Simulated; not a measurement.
# Nudged elastic band run: CH3OSi, charge -1

Input:

```yaml
crystal:
  periodic: [false, false, false]
  atoms:
    - { symbol: O, position_ang: [-0.382393, -1.40864, -0.802448] }
    - { symbol: C, position_ang: [-0.225013, -0.711784, 0.383626] }
    - { symbol: Si, position_ang: [-0.095944, 1.09625, 0.303067] }
    - { symbol: H, position_ang: [-0.629825, -2.302914, -0.532247] }
    - { symbol: H, position_ang: [0.617508, 1.816463, -0.86859] }
    - { symbol: H, position_ang: [0.715647, 1.510625, 1.516592] }
total_charge: -1
basis:
  gaussian: { orbitals: def2-SVP }
hamiltonian:
  xc: r2scan
neb:
  order_check: false
  images: 7
  f_tol: 0.05
  max_iterations: 60
  initial_path: idpp
  final_atoms:
    - { symbol: O, position_ang: [-0.33649518, -1.62743629, 0.10417973] }
    - { symbol: C, position_ang: [-0.27741925, -0.46329837, -0.64318624] }
    - { symbol: Si, position_ang: [-0.09950793, 1.11135704, 0.24054267] }
    - { symbol: H, position_ang: [-0.62873251, -2.30614542, -0.51850735] }
    - { symbol: H, position_ang: [0.60360844, 2.05137365, -0.72134599] }
    - { symbol: H, position_ang: [0.73852643, 1.23414939, 1.53831718] }
```

Command:

```bash
$ dft run input.yaml --threads 1 --pin off --max-ram 2048MiB --backend cpu --events-out ev --progress --plain --runs-dir out
```

Output, in part (warnings, iteration lines, the closing report on the highest movable image, with atoms numbered from 0):

```
NEB end point (image 0): max|allowed force component| = 2.551e-3 eV/Å (the criterion of neb.relax_end_points is 1.000e-2)
NEB end point (image 8): max|allowed force component| = 4.808e-3 eV/Å (the criterion of neb.relax_end_points is 1.000e-2)
NEB iter   1: max|band force component| = 2.141e0 eV/Å  barrier→ = 2.3084 eV  barrier← = 2.3085 eV  Δτ_max = 0.1934 Å  (424 SCF iters)
NEB iter   2: max|band force component| = 1.005e0 eV/Å  barrier→ = 1.5516 eV  barrier← = 1.5516 eV  Δτ_max = 0.1885 Å  (269 SCF iters)
NEB iter   3: max|band force component| = 1.575e0 eV/Å  barrier→ = 1.5258 eV  barrier← = 1.5258 eV  Δτ_max = 0.1032 Å  (237 SCF iters)
NEB iter   4: max|band force component| = 9.637e-1 eV/Å  barrier→ = 1.2463 eV  barrier← = 1.2464 eV  Δτ_max = 0.1026 Å  (228 SCF iters)
NEB iter   5: max|band force component| = 9.800e-1 eV/Å  barrier→ = 1.0984 eV  barrier← = 1.0984 eV  Δτ_max = 0.0508 Å  (216 SCF iters)
NEB iter   6: max|band force component| = 5.522e-1 eV/Å  barrier→ = 1.0453 eV  barrier← = 1.0453 eV  Δτ_max = 0.0507 Å  (207 SCF iters)
NEB iter   7: max|band force component| = 5.143e-1 eV/Å  barrier→ = 0.9909 eV  barrier← = 0.9909 eV  Δτ_max = 0.1003 Å  (208 SCF iters)
NEB iter   8: max|band force component| = 8.335e-1 eV/Å  barrier→ = 0.8665 eV  barrier← = 0.8666 eV  Δτ_max = 0.1004 Å  (219 SCF iters)
NEB iter   9: max|band force component| = 8.771e-1 eV/Å  barrier→ = 0.7338 eV  barrier← = 0.7339 eV  Δτ_max = 0.1977 Å  (214 SCF iters)
NEB iter  10: max|band force component| = 7.347e-1 eV/Å  barrier→ = 0.5812 eV  barrier← = 0.5813 eV  Δτ_max = 0.1898 Å  (235 SCF iters)
NEB iter  11: max|band force component| = 1.344e0 eV/Å  barrier→ = 0.7264 eV  barrier← = 0.7264 eV  Δτ_max = 0.0976 Å  (222 SCF iters)
NEB iter  12: max|band force component| = 7.709e-1 eV/Å  barrier→ = 0.6380 eV  barrier← = 0.6380 eV  Δτ_max = 0.0977 Å  (209 SCF iters)
NEB iter  13: max|band force component| = 6.730e-1 eV/Å  barrier→ = 0.5624 eV  barrier← = 0.5625 eV  Δτ_max = 0.0556 Å  (209 SCF iters)
NEB iter  14: max|band force component| = 6.432e-1 eV/Å  barrier→ = 0.5507 eV  barrier← = 0.5508 eV  Δτ_max = 0.0486 Å  (213 SCF iters)
NEB iter  15: max|band force component| = 5.176e-1 eV/Å  barrier→ = 0.5419 eV  barrier← = 0.5420 eV  CI = image 3  Δτ_max = 0.0950 Å  (211 SCF iters)
NEB iter  16: max|band force component| = 7.439e-1 eV/Å  barrier→ = 0.5870 eV  barrier← = 0.5871 eV  CI = image 3  Δτ_max = 0.0470 Å  (211 SCF iters)
NEB iter  17: max|band force component| = 3.473e-1 eV/Å  barrier→ = 0.5749 eV  barrier← = 0.5749 eV  CI = image 3  Δτ_max = 0.0929 Å  (201 SCF iters)
NEB iter  18: max|band force component| = 2.613e-1 eV/Å  barrier→ = 0.5731 eV  barrier← = 0.5731 eV  CI = image 3  Δτ_max = 0.0472 Å  (212 SCF iters)
NEB iter  19: max|band force component| = 1.624e-1 eV/Å  barrier→ = 0.5659 eV  barrier← = 0.5659 eV  CI = image 3  Δτ_max = 0.0164 Å  (215 SCF iters)
NEB iter  20: max|band force component| = 5.907e-2 eV/Å  barrier→ = 0.5648 eV  barrier← = 0.5649 eV  CI = image 3  Δτ_max = 0.0053 Å  (199 SCF iters)
NEB iter  21: max|band force component| = 2.356e-2 eV/Å  barrier→ = 0.5648 eV  barrier← = 0.5648 eV  CI = image 3  Δτ_max = 0.0000 Å  (360 SCF iters)
Total energy: -10999.41231586 eV, -404.2209469384 hartree
Atom 0 at    -0.302468    -1.831324    -0.697562 Å, force     0.001839     0.023282    -0.020992 eV/Å
Atom 1 at    -0.121907    -0.556604    -0.297966 Å, force    -0.002236    -0.014339    -0.004997 eV/Å
Atom 2 at     0.383834     0.973835     0.137513 Å, force     0.004413     0.007897    -0.006048 eV/Å
Atom 3 at    -0.389637    -2.402170     0.090289 Å, force    -0.002397    -0.019052     0.024466 eV/Å
Atom 4 at     0.271568     2.219323    -0.763886 Å, force     0.000071    -0.001056     0.007323 eV/Å
Atom 5 at     0.158589     1.596940     1.531612 Å, force    -0.001690     0.003269     0.000249 eV/Å
Dipole moment:    -0.159623    -0.740275     0.103177 e Å
```

The run converged. The profile has 2 maxima (images 3, 6) with wells between them (image 4): this band takes more than one step, which may be the mechanism or a detour left from its start path. A vibrational analysis at the climbing image gives one clearly imaginary mode, 365i cm⁻¹: a first-order saddle point. Limits of this set-up: an anion without diffuse functions, the dipole of an ion depends on the origin.

Final band (atoms are numbered from 1 in the order of the input):

```json
{"image": "0", "path coordinate (Å)": "0.00", "energy (kJ/mol)": "0.0", "angle O1–C2–Si3 (°)": "118"}
{"image": "1", "path coordinate (Å)": "0.51", "energy (kJ/mol)": "5.9", "angle O1–C2–Si3 (°)": "126"}
{"image": "2", "path coordinate (Å)": "1.03", "energy (kJ/mol)": "17.4", "angle O1–C2–Si3 (°)": "140"}
{"image": "3", "path coordinate (Å)": "1.54", "energy (kJ/mol)": "54.5", "angle O1–C2–Si3 (°)": "170"}
{"image": "4", "path coordinate (Å)": "2.08", "energy (kJ/mol)": "20.8", "angle O1–C2–Si3 (°)": "144"}
{"image": "5", "path coordinate (Å)": "2.63", "energy (kJ/mol)": "29.2", "angle O1–C2–Si3 (°)": "132"}
{"image": "6", "path coordinate (Å)": "3.17", "energy (kJ/mol)": "47.8", "angle O1–C2–Si3 (°)": "123"}
{"image": "7", "path coordinate (Å)": "3.71", "energy (kJ/mol)": "15.1", "angle O1–C2–Si3 (°)": "119"}
{"image": "8", "path coordinate (Å)": "4.26", "energy (kJ/mol)": "0.0", "angle O1–C2–Si3 (°)": "118"}
```

Time of the run: 3.2 min on 1 thread of Intel(R) Xeon(R) 6975P-C (Granite Rapids) (shared host), peak memory 0.14 GiB.
